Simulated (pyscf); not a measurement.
Structures and frequencies: ωB97X-D3(BJ)/def2-SVP in PySCF.

Problem. PBE/def2-TZVP puts the barrier of `[F][C]([F])([F])[O][SiH3]` + `[H]` [doublet] → `[F][C]([F])[O][SiH3]` [doublet] + `[FH]` (atom transfer; doublet surface; C–F broken, F–H formed) at 1.03 eV and the reaction energy at -0.46 eV, from the separated reactants. What do r²SCAN/def2-TZVP, PBE0-D3(BJ)/def2-TZVP, ωB97M-D3(BJ)/def2-TZVP give on the same structures?

Solution. r²SCAN: ΔE‡ = 1.15 eV, ΔE = -0.45 eV; PBE0-D3(BJ): ΔE‡ = 1.44 eV, ΔE = -0.39 eV; ωB97M-D3(BJ): ΔE‡ = 1.62 eV, ΔE = -0.36 eV. PBE's barrier lies under all of them, by 0.12 to 0.59 eV. Its reaction energy matches one of them and lies within 0.10 eV of the others. Low barriers are usual for a GGA, whose delocalisation error favours stretched bonds. From the product side, O=C(F)–F + SiH₃• + HF lies, by one bond made or cut, 1.00 eV under this saddle at ωB97M-D3(BJ). This is the saddle that the search found; another between the same sides may lie lower. The angle at the transferred F is 179°.
